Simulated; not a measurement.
in.yaml

```yaml
crystal:
  periodic: [false, false, false]
  atoms:
    - {symbol: Al, position_ang: [0.000864, 0.000000, 0.741532]}
    - {symbol: C, position_ang: [0.005120, 0.000000, -1.259674]}
    - {symbol: H, position_ang: [-1.050665, -0.000005, -1.547975]}
    - {symbol: H, position_ang: [0.483252, 0.899581, -1.645861]}
    - {symbol: H, position_ang: [0.483261, -0.899577, -1.645861]}
basis:
  gaussian: {orbitals: 6-31G}
total_charge: 1
magnetization: {spin_polarized: false, initial_magnetization: 3}
correlation: {method: sc_nevpt2, electrons: outside_noble_gas, active_space: {window: {electrons: 7, orbitals: 8}}}
```

```sh
$ dft run in.yaml --threads 1 --pin off --events-out ev --progress --plain --max-ram 2393MiB
```

Log:

```
361 factors; integrals over basis functions are off by at most 2.2e-4 eV
mean field evaluation 1: about -7645.7929 eV, gradient 2.1e1 eV
mean field evaluation 2: about -7645.7929 eV, gradient 2.1e1 eV
mean field evaluation 4: about -7647.6834 eV, gradient 1.0e0 eV
mean field evaluation 8: about -7647.6884 eV, gradient 6.2e-4 eV
mean field evaluation 16: about -7647.6592 eV, gradient 2.0e-3 eV
mean field evaluation 32: about -7647.6883 eV, gradient 2.4e-2 eV
mean field evaluation 64: about -7647.6590 eV, gradient 1.1e-1 eV
mean field -7647.68841836 eV, -281.0473655854 hartree, gradient 3.8e-6 eV, S^2 3.750000; 6 other end points of the search recorded, 0 dependent functions left out
reference -7647.68841836 eV, -281.0473655854 hartree; 12, 9 occupied and 16, 19 virtual orbitals, 361 factors
state -7648.88213497 eV, -281.0912338617 hartree
state -7648.88213497 eV, -281.0912338617 hartree; corrected -7650.08654966 eV, -281.1354952849 hartree
Total energy: -7650.08654966 eV, -281.1354952849 hartree
```

Natural occupations: 1.9816 1.9774 1.0000 0.9998 0.9967 0.0203 0.0193 0.0050.

Ran on 1 thread of Arm Neoverse V1, shared host: 11 s wall, 0.09 GiB peak host memory.
